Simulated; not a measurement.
in.yaml

```yaml
crystal:
  periodic: [false, false, false]
  atoms:
    - {symbol: B, position_ang: [0.000000, 0.000000, -0.231281]}
    - {symbol: C, position_ang: [0.000000, 0.000000, -1.695438]}
    - {symbol: H, position_ang: [0.000000, 0.000000, 1.926719]}
basis:
  gaussian: {orbitals: 6-31G}
magnetization: {spin_polarized: true, initial_magnetization: 0}
hamiltonian: {xc: {name: PBE}}
correlation: {method: ccsd, electrons: valence, diis_vectors: 12}
accuracy: high
scf: {lower_state_search: off}
output: {forces: true}
```

```sh
$ dft run in.yaml --threads 1 --pin off --events-out ev --progress --plain --max-ram 2393MiB
```

Question: Roughly how long does this take on 1 thread of Arm Neoverse V2, shared host, and how much host memory?

Answer: 2.7 s wall and 0.13 GiB.

```
these checks for a lower state are left out or cut short: starts, cluster_reference, orbital_swaps, neighbouring_geometries, increment
464 factors; integrals over basis functions are off by at most 2.9e-9 eV
mean field evaluation 1: about -1713.1866 eV, gradient 1.8e1 eV
mean field evaluation 2: about -1713.1814 eV, gradient 1.8e1 eV
mean field evaluation 4: about -1715.1086 eV, gradient 8.6e0 eV
mean field evaluation 8: about -1715.5944 eV, gradient 1.3e0 eV
mean field evaluation 16: about -1715.6105 eV, gradient 1.8e-4 eV
mean field evaluation 32: about -1716.5261 eV, gradient 1.4e-6 eV
mean field -1716.52608554 eV, -63.0811701404 hartree, gradient 2.1e-8 eV, S^2 1.000000; 2 other end points of the search recorded, 0 dependent functions left out
2 core orbitals not correlated: weight in the atoms' cores, before any rotation towards them, 1.000 or more for the frozen orbitals, at most 0.000 for the correlated occupied ones
reference -1706.98331364 eV, -62.7304797413 hartree; 4, 4 occupied and 14, 14 virtual orbitals, 464 factors
second order -3.72472717 eV of doubles, -0.37157525 eV of singles
cycle   1  -4.29007095 eV  change   -2.1e-1 eV  update   1.3e-1
cycle   2  -4.58426779 eV  change   -2.9e-1 eV  update   7.4e-2
cycle   3  -4.84500350 eV  change   -2.6e-1 eV  update   3.8e-2
cycle   4  -4.87291365 eV  change   -2.8e-2 eV  update   1.9e-2
...
cycle  24  -4.97571674 eV  change   -3.2e-7 eV  update   2.8e-7
cycle  25  -4.97571727 eV  change   -5.3e-7 eV  update   2.0e-7
cycle  26  -4.97571763 eV  change   -3.6e-7 eV  update   1.0e-7
cycle  27  -4.97571782 eV  change   -1.9e-7 eV  update   5.6e-8
cycle  28  -4.97571790 eV  change   -7.9e-8 eV  update   2.7e-8
cycle  29  -4.97571792 eV  change   -2.2e-8 eV  update   7.7e-9
cycle  30  -4.97571792 eV  change   -1.0e-9 eV  update   2.8e-9
cycle  31  -4.97571792 eV  change  -3.6e-10 eV  update   1.4e-9
cycle  32  -4.97571792 eV  change  -5.8e-11 eV  update   1.0e-9
cycle  33  -4.97571792 eV  change  -4.0e-10 eV  update  7.5e-10
the calculation of the forces begins
Total energy: -1711.95903156 eV, -62.9133340022 hartree
Atom 0 at     0.000000     0.000000    -0.231281 Å, force    -0.000000    -0.000000     3.943194 eV/Å
Atom 1 at     0.000000     0.000000    -1.695438 Å, force     0.000000    -0.000000    -1.400244 eV/Å
Atom 2 at     0.000000     0.000000     1.926719 Å, force     0.000000    -0.000000    -2.542950 eV/Å
Dipole moment:     0.000000    -0.000000     0.379551 e Å
Checks for a lower state left out: starts, cluster_reference, orbital_swaps, neighbouring_geometries, increment
```

Forces (eV/Å):
```
B    0.000  0.000  3.943
C    0.000  0.000 -1.400
H    0.000  0.000 -2.543
```
